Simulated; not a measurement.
Input:

Input:
```yaml
crystal:
  periodic: [false, false, false]
  atoms:
    - {symbol: C, position_ang: [-0.00057004, -0.31181269, 0.74007182]}
    - {symbol: N, position_ang: [0.02938010, 0.91168497, 0.00335163]}
    - {symbol: C, position_ang: [-0.01933190, -0.30575827, -0.74234220]}
    - {symbol: H, position_ang: [-0.91576511, -0.64498574, 1.27877186]}
    - {symbol: H, position_ang: [-0.94790174, -0.63461530, -1.26041085]}
    - {symbol: H, position_ang: [0.90477721, -0.70356922, 1.25549129]}
    - {symbol: H, position_ang: [0.87264057, -0.69319879, -1.28369143]}
basis:
  gaussian:
    orbitals: aug-cc-pVTZ
total_charge: -1
magnetization: {spin_polarized: false}
correlation: {method: ccsd_t, electrons: outside_noble_gas}
```

Problem. What final total energy does it print?

Solution. -133.06161 Eh (CCSD(T)/aug-cc-pVTZ). The basis has 230 functions.

It need not be the lowest isomer of its formula. Whether it binds its extra electron was not tested at this geometry.
